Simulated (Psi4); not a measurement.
# [C4H3]− (SMILES [C-]#CC=C): DSD-PBEP86/6-311+G(d,p) (density fitting for correlation)

Aim: the vertical singlet–triplet gap of [C4H3]− at DSD-PBEP86/6-311+G** (density fitting for correlation), from 2 runs. 

The calculation is run with Psi4 1.11.

2 further runs of the same task are left out: 2 set aside as unsound or not needed.

### Step 1. The molecule

[C4H3]− has 7 atoms, charge -1, and is taken as a singlet. SMILES: `[C-]#CC=C`. The shape is that of a GFN2-xTB optimisation.

Bond lengths: C1–C2 1.243 Å, C2–C3 1.404 Å, C3–C4 1.347 Å, C3–H5 1.105 Å, C4–H6 1.088 Å, C4–H7 1.083 Å. Angles: C1–C2–C3 178.3°, C2–C3–C4 126.8°, C2–C3–H5 116.6°, C4–C3–H5 116.6°, C3–C4–H6 122.7°, C3–C4–H7 121.7°, H6–C4–H7 115.6°.

### Step 2. The energy at DSD-PBEP86/6-311+G(d,p) (density fitting for correlation)

calc.inp

```
memory 1600 MB

molecule geom {
  -1 1
  C      0.293800    -2.354170     1.130910
  C      0.337710    -1.207660     0.651460
  C      0.428790     0.087130     0.117290
  C     -0.540160     0.763980    -0.529060
  H      1.396150     0.605960     0.239620
  H     -0.395300     1.769530    -0.917410
  H     -1.521000     0.335230    -0.692800
  symmetry c1
  no_reorient
  no_com
}

set reference rks
set puream true
set e_convergence 1e-09
set d_convergence 1e-08
set scf_type pk
set dft_radial_points 99
set dft_spherical_points 590
set num_frozen_docc 4

energy_value, wavefunction = energy("dsd-pbep86/6-311+G**", return_wfn=True)
```

On the command line:

```bash
$ psi4 -i calc.inp -o calc.out -n 1
```

calc.out:

```text
[...]
  Running in c1 symmetry.
[...]
  Nuclear repulsion =   83.181317088831648
[...]
  Multiplicity = 1
[...]
  Nalpha       = 14
  Nbeta        = 14
[...]
    Number of basis functions: 106
[...]
   @RKS iter   1:  -153.30379328328550   -9.36684e-01   5.69153e-03 ADIIS/DIIS
[...]
   @RKS iter  13:  -153.53968098092082   -8.89600e-12   3.92367e-09 DIIS
[...]
    Orbital Energies [Eh]
    ---------------------
    Doubly Occupied:
       1A    -10.721426     2A    -10.689900     3A    -10.616090
       4A    -10.606982     5A     -0.806798     6A     -0.680100
       7A     -0.571415     8A     -0.445452     9A     -0.393336
      10A     -0.314209    11A     -0.228473    12A     -0.141966
      13A     -0.111671    14A     -0.089753
[...]
  @RKS Final Energy:  -153.53968098092082
   => Energetics <=
    Nuclear Repulsion Energy =             83.1813170888316478
    One-Electron Energy =                -375.9345851046417124
    Two-Electron Energy =                 145.7366240534032045
    DFT Exchange-Correlation Energy =      -6.5230370185139588
    Empirical Dispersion Energy =           0.0000000000000000
    VV10 Nonlocal Energy =                  0.0000000000000000
    Total Energy =                       -153.5396809809208207
[...]
 Multipole Moments:
 ------------------------------------------------------------------------------------
     Multipole            Electronic (a.u.)      Nuclear  (a.u.)        Total (a.u.)
 ------------------------------------------------------------------------------------
 L = 1.  Multiply by 2.5417464519 to convert [e a0] to [Debye]
 Dipole X            :         -5.1767763            4.9145918           -0.2621844
 Dipole Y            :         29.2115957          -25.6125920            3.5990036
 Dipole Z            :        -14.6137859           12.9503120           -1.6634738
 Magnitude           :                                                    3.9735014
[...]
```

It took 29 s on 1 thread of Intel Xeon Platinum 8259CL at 2.50GHz (Skylake/Cascade Lake), shared host; peak memory 0.65 GiB.

### Step 3. The triplet at the same level

input.dat

```
memory 1.6 GB

molecule {
  -1 3
  C      0.293800    -2.354170     1.130910
  C      0.337710    -1.207660     0.651460
  C      0.428790     0.087130     0.117290
  C     -0.540160     0.763980    -0.529060
  H      1.396150     0.605960     0.239620
  H     -0.395300     1.769530    -0.917410
  H     -1.521000     0.335230    -0.692800
  symmetry c1
  no_reorient
  no_com
}

set {
  basis                6-311+G**
  reference            uks
  puream               true
  e_convergence        1e-09
  d_convergence        1e-08
  scf_type             pk
  dft_radial_points    99
  dft_spherical_points 590
  num_frozen_docc      4
  maxiter              200
}

energy("dsd-pbep86")
```

On the command line:

```bash
$ psi4 -n 1 input.dat output.dat
```

output.dat:

```text
[...]
  Running in c1 symmetry.
[...]
  Nuclear repulsion =   83.181317088831648
[...]
  Multiplicity = 3
[...]
  Nalpha       = 15
  Nbeta        = 13
[...]
    Number of basis functions: 106
[...]
   @UKS iter   1:  -153.08454285956455   -7.17434e-01   6.96381e-03 ADIIS/DIIS
[...]
   @UKS iter  31:  -153.41456625680297   -2.55227e-11   6.74808e-09 DIIS
[...]
   @S^2 Observed:                2.145665416E+00
[...]
    Orbital Energies [Eh]
    ---------------------
    Alpha Occupied:
       1A    -10.705522     2A    -10.673694     3A    -10.658969
       4A    -10.631740     5A     -0.784581     6A     -0.716367
       7A     -0.566618     8A     -0.415644     9A     -0.353905
      10A     -0.327523    11A     -0.266575    12A     -0.247153
      13A     -0.177409    14A     -0.152364    15A      0.036290
    Alpha Virtual:
      16A      0.182314    17A      0.185651    18A      0.203098
      19A      0.219067    20A      0.234068    21A      0.235872
      22A      0.256265    23A      0.269500    24A      0.274571
      25A      0.285769    26A      0.306453    27A      0.318895
[...]
  @UKS Final Energy:  -153.41456625680297
   => Energetics <=
    Nuclear Repulsion Energy =             83.1813170888316478
    One-Electron Energy =                -375.8426603450403718
    Two-Electron Energy =                 145.7733063908438851
    DFT Exchange-Correlation Energy =      -6.5265293914381051
    Empirical Dispersion Energy =           0.0000000000000000
    VV10 Nonlocal Energy =                  0.0000000000000000
    Total Energy =                       -153.4145662568029707
[...]
 Multipole Moments:
 ------------------------------------------------------------------------------------
     Multipole            Electronic (a.u.)      Nuclear  (a.u.)        Total (a.u.)
 ------------------------------------------------------------------------------------
 L = 1.  Multiply by 2.5417464519 to convert [e a0] to [Debye]
 Dipole X            :         -4.7963875            4.9145918            0.1182044
 Dipole Y            :         26.6924495          -25.6125920            1.0798575
 Dipole Z            :        -13.3651507           12.9503120           -0.4148387
 Magnitude           :                                                    1.1628222
[...]
```

Wall time 86 s (1 thread of Intel Xeon Platinum 8259CL at 2.50GHz (Skylake/Cascade Lake), shared host); peak memory 0.65 GiB.

### Step 4. Summary of results

Level: DSD-PBEP86/6-311+G** (density fitting for correlation), 4 core orbitals frozen.

| quantity | value |
| --- | --- |
| singlet: total energy | -153.83389 Eh |
| singlet: HOMO energy (SCF part's orbitals) | -2.44 eV |
| singlet: LUMO energy (SCF part's orbitals) | 4.43 eV |
| singlet: HOMO–LUMO gap (to an unbound level, set by the basis) | 6.88 eV |
| triplet: total energy | -153.68817 Eh |
| triplet: HOMO energy (SCF part's orbitals) (highest over α and β) | 0.99 eV |
| triplet: LUMO energy (SCF part's orbitals) (lowest over α and β) | 3.36 eV |
| triplet: ⟨S²⟩ | 2.146 |
| vertical energy of the triplet above the singlet | 3.965 eV |

**Reading.** At this shape the triplet lies 3.97 eV (91 kcal/mol) above the singlet. For an anion a state so high probably lies above electron detachment. ⟨S²⟩ (triplet) is 2.15 where a pure triplet has 2.00: the reference is spin-contaminated. The HOMO (triplet) lies at positive energy, 0.99 eV; only total energies tell whether the electron is bound.
